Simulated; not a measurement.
1T (CdI2-type) TaS2 (undistorted form, which takes a superstructure on cooling) was calculated with r²SCAN (PAW).

Settings: plane-wave cutoff 560 eV, 18×18×10 k mesh (along the axes of the cell as run), Fermi–Dirac smearing 0.05 eV, scalar-relativistic PAW data made under PBE.

Computed at the level's own relaxed cell.

Task: Give the computed equilibrium volume per atom, bulk modulus, lattice parameter a and c axis length.

Result: 
- equilibrium volume per atom: 20.48 Å³/atom
- bulk modulus: 19.3 GPa
- lattice parameter a: 3.382 Å
- c axis length: 6.200 Å

The run finds no gap.

Note: for a layered or molecular solid the relaxed cell lies over 5 % above the published volume, where the minimum can be shallow; the cell comes from a level without a dispersion term, which matters for the spacing of layers, chains or molecules; the volume lies 8 % above that of the published cell; the bulk modulus comes from volumes at which shape and atoms were relaxed.

Spin–orbit coupling is not included; it can open a gap where bands touch, and shift volumes and moduli.

The computed numbers hold no vibrational or temperature effects.

Computing time: around 17 core-minutes (rough).

The program is an electronic-structure code.
